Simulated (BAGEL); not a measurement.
**[CF3]− (SMILES F[C-](F)F): PBE0/cc-pVTZ (density fitting with qzvpp-jkfit)**

What is the energy change on altering one bond length of [CF3]− at PBE0/cc-pVTZ (density fitting with qzvpp-jkfit)? 

Program for the calculation: BAGEL 1.2.2.

### 1 The structure to begin with

The species is [CF3]− (4 atoms), meant as a singlet with charge -1. As SMILES, `F[C-](F)F`. The coordinates come from a PBE0-D4/def2-TZVPD relaxation.

Bond lengths: F1–C2 1.420 Å, C2–F3 1.420 Å, C2–F4 1.420 Å. Angles: F1–C2–F3 100.0°, F1–C2–F4 100.0°, F3–C2–F4 100.0°.

### 2 A single-point energy at PBE0/cc-pVTZ (density fitting with qzvpp-jkfit)

The input, input.json:

```json
{ "bagel" : [

{
  "title" : "molecule",
  "basis" : "cc-pvtz.json",
  "df_basis" : "qzvpp-jkfit",
  "angstrom" : true,
  "geometry" : [
    { "atom" : "F", "xyz" : [   -1.222100,    0.038800,    0.331900 ] },
    { "atom" : "C", "xyz" : [   -0.066700,   -0.100500,   -0.481500 ] },
    { "atom" : "F", "xyz" : [    0.670200,   -1.034400,    0.293700 ] },
    { "atom" : "F", "xyz" : [    0.618700,    1.096100,   -0.144200 ] }
  ]
},
{
  "title" : "ks",
  "xc_func" : "pbe0",
  "charge" : -1
},
{
  "title" : "print",
  "file" : "orbitals.molden",
  "orbitals" : true
}

]}
```

The basis set cc-pVTZ is read from a file made from the Basis Set Exchange's data (not shown).

On the command line:

```sh
$ BAGEL_NUM_THREADS=1 BAGEL input.json > input.out
```

The log of the run:

```text
* using 1 threads per process

  ===============================================================
  ===============================================================

  *** Geometry ***

  { "atom" : "F", "xyz" : [     -2.309434,      0.073321,      0.627200 ] },
  { "atom" : "C", "xyz" : [     -0.126045,     -0.189917,     -0.909903 ] },
  { "atom" : "F", "xyz" : [      1.266494,     -1.954733,      0.555013 ] },
  { "atom" : "F", "xyz" : [      1.169174,      2.071329,     -0.272499 ] },

  Number of auxiliary basis functions:      306

  Since a DF basis is specified, we compute 2- and 3-index integrals:
    o Being stored without compression. Storage requirement is 0.035 GB

  Number of basis functions:      120
  Number of electrons      :       33

    * METHOD: MOLECULE                             0.10

  *** Kohn-Sham DFT ***

    * Removing 5794 points whose weight is below 1.00e-10
    * Grid points: 53830

  === Nuclear Repulsion ===
   119.4832275984

       - DIIS with orbital gradients will be used.

  === KS iteration (pbe0 / cc-pvtz.json) ===
      0       -292.02789062          0.14022979           0.21
      1       -298.94974623          0.18030939           0.20
      2       -316.62459927          0.11608390           0.21
      3       -336.71674582          0.03232641           0.25
      4       -337.31825877          0.01295331           0.22
      5       -337.35623314          0.00994052           0.20
      6       -337.39509102          0.00443368           0.20
      7       -337.40861556          0.00087115           0.20
      8       -337.40918702          0.00006032           0.20
      9       -337.40919043          0.00001330           0.20
     10       -337.40919050          0.00000826           0.19
     11       -337.40919054          0.00000335           0.20
     12       -337.40919055          0.00000010           0.20
     13       -337.40919055          0.00000003           0.20
     14       -337.40919055          0.00000001           0.20
     15       -337.40919055          0.00000000           0.22
    * SCF iteration converged.

    * Permanent dipole moment:
           (   -0.078103,    -0.117921,    -0.562394) a.u.

    * METHOD: KS                                   3.59

    * METHOD: PRINT                                0.01

  ===============================================================
```

It took 4.2 s on 1 thread of Intel Xeon 6975P-C (Granite Rapids), shared host; peak memory 0.32 GiB.

### 3 The distorted shape

The input, job.json:

```json
{ "bagel": [

{
  "title": "molecule",
  "basis": "cc-pvtz.json",
  "df_basis": "qzvpp-jkfit",
  "angstrom": true,
  "geometry": [
    { "atom": "F", "xyz": [      -1.332641,       0.178892,       0.215614 ] },
    { "atom": "C", "xyz": [      -0.177241,       0.039592,      -0.597786 ] },
    { "atom": "F", "xyz": [       0.670200,      -1.034400,       0.293700 ] },
    { "atom": "F", "xyz": [       0.508159,       1.236192,      -0.260486 ] }
  ]
},

{
  "title": "ks",
  "xc_func": "pbe0",
  "charge": -1
},

{
  "title": "print",
  "file": "orbitals.molden",
  "orbitals": true
}

]}
```

The basis set cc-pVTZ is read from a file made from the Basis Set Exchange's data (not shown).

On the command line:

```sh
$ BAGEL_NUM_THREADS=1 BAGEL job.json > job.out
```

The log of the run:

```text
* using 1 threads per process

  ===============================================================
  ===============================================================

  *** Geometry ***

  { "atom" : "F", "xyz" : [     -2.518327,      0.338057,      0.407451 ] },
  { "atom" : "C", "xyz" : [     -0.334937,      0.074818,     -1.129652 ] },
  { "atom" : "F", "xyz" : [      1.266494,     -1.954733,      0.555013 ] },
  { "atom" : "F", "xyz" : [      0.960281,      2.336064,     -0.492247 ] },

  Number of auxiliary basis functions:      306

  Since a DF basis is specified, we compute 2- and 3-index integrals:
    o Being stored without compression. Storage requirement is 0.035 GB

  Number of basis functions:      120
  Number of electrons      :       33

    * METHOD: MOLECULE                             0.10

  *** Kohn-Sham DFT ***

    * Removing 5508 points whose weight is below 1.00e-10
    * Grid points: 54116

  === Nuclear Repulsion ===
   114.0461927787

       - DIIS with orbital gradients will be used.

  === KS iteration (pbe0 / cc-pvtz.json) ===
      0       -291.85538322          0.13630741           0.21
      1       -298.09928583          0.17744856           0.20
      2       -316.19120811          0.11290792           0.20
      3       -336.58170364          0.03486454           0.24
      4       -337.22957903          0.01735476           0.20
      5       -337.28549203          0.01422725           0.20
      6       -337.33427079          0.01005059           0.20
      7       -337.39317565          0.00318122           0.20
      8       -337.39943421          0.00056693           0.20
      9       -337.39970262          0.00008333           0.21
     10       -337.39970662          0.00001433           0.22
     11       -337.39970680          0.00000513           0.19
     12       -337.39970682          0.00000239           0.20
     13       -337.39970682          0.00000122           0.22
     14       -337.39970682          0.00000055           0.20
     15       -337.39970682          0.00000011           0.19
     16       -337.39970682          0.00000007           0.20
     17       -337.39970682          0.00000001           0.20
     18       -337.39970682          0.00000000           0.20
    * SCF iteration converged.

    * Permanent dipole moment:
           (    0.180715,    -0.472959,    -0.350119) a.u.

    * METHOD: KS                                   4.17

    * METHOD: PRINT                                0.01

  ===============================================================
```

It took 4.8 s on 1 thread of Intel Xeon 6975P-C (Granite Rapids), shared host; peak memory 0.32 GiB.

### 4 What came out

At PBE0/cc-pVTZ (density fitting with qzvpp-jkfit):

```
                                                              quantity          value
                                             first shape: total energy  -337.40919 Eh
                                              first shape: HOMO energy        0.58 eV
                                              first shape: LUMO energy       10.21 eV
    first shape: HOMO–LUMO gap (to an unbound level, set by the basis)        9.63 eV
                                         distorted shape: total energy  -337.39971 Eh
                                          distorted shape: HOMO energy       -0.15 eV
                                          distorted shape: LUMO energy        8.26 eV
distorted shape: HOMO–LUMO gap (to an unbound level, set by the basis)        8.40 eV
     energy change with the C2–F3 bond stretched from 1.420 to 1.633 Å       0.258 eV
```

With the C2–F3 bond stretched from 1.420 to 1.633 Å the energy rises by 0.26 eV (6.0 kcal/mol). The HOMO (first shape) lies at positive energy, 0.58 eV; only total energies tell whether the electron is bound.
